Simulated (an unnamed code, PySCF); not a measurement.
Species: trichloro(fluoro)methane, CCl3F, charge 0, multiplicity 1. SMILES: FC(Cl)(Cl)Cl
Geometry: optimised at B3LYP-D3(BJ)/def2-TZVP (unnamed code).

PBE beside other levels, property by property. Cores are frozen in the correlated levels unless marked. UHF or UKS for open shells. Spin-orbit coupling is left out. No relativistic terms. CBS(X,Y): correlation extrapolated as X^-3; Hartree-Fock from the larger set (for Q and 5 zeta extrapolated as (X+1)exp(-9√X)). [CCSD(T)-MP2]/basis is that difference in the basis named. Rows marked 298 K are enthalpies with B3LYP-D3(BJ) harmonic zero-point and thermal terms. Enthalpies of formation rest on the atoms' values in the G2/97 table (older ones for B and Si), with no core term in the frozen-core levels. Frequencies are from the unnamed code or PySCF. The coupled-cluster column (unnamed code) is a level with limits of its own: (a) RI-MP2/CBS(cc-pV(T+d)Z,cc-pV(Q+d)Z)+[CCSD(T)-MP2]/cc-pV(T+d)Z; (b) CCSD(T)/CBS(cc-pV(Q+d)Z,cc-pV(5+d)Z).

| property | SVWN5/def2-TZVPD (unnamed code) | r2SCAN/def2-TZVPD (unnamed code) | CCSD(T)/aug-cc-pV(D+d)Z (unnamed code) | coupled cluster | measured |
|---|---|---|---|---|---|
| enthalpy of formation at 298 K by atomisation (kcal/mol) | -167.6 | -77.3 | -40.0 | -71.8 (b) | -69.5 |
| C-Cl bond dissociation enthalpy, 298 K, to F[C](Cl)Cl + Cl atom (kcal/mol) | 92.1 | 71.4 | 71.9 | 76.7 (a) | - |
| C-F bond dissociation enthalpy, 298 K, to F atom + Cl[C](Cl)Cl (kcal/mol) | 130.2 | 101.3 | 101.0 | 106.2 (a) | - |

Measured values: Active Thermochemical Tables 1.112 (ions: stationary electron), as tabulated in the package chemicals; they hold spin-orbit effects, which all levels lack, and core correlation, which the frozen-core levels lack.

Task: What does PBE/def2-TZVPD (unnamed code) give for each property, and on which side of the measured value, or else of coupled cluster, does it fall?

Result: 
- enthalpy of formation at 298 K by atomisation: PBE lies 24.4 kcal/mol below the measured value; PBE gives -93.9 kcal/mol.
- C-Cl bond dissociation enthalpy, 298 K, to F[C](Cl)Cl + Cl atom: PBE lies 2.6 kcal/mol below coupled cluster; PBE gives 74.1 kcal/mol.
- C-F bond dissociation enthalpy, 298 K, to F atom + Cl[C](Cl)Cl: PBE lies 0.2 kcal/mol above coupled cluster; PBE gives 106.4 kcal/mol.
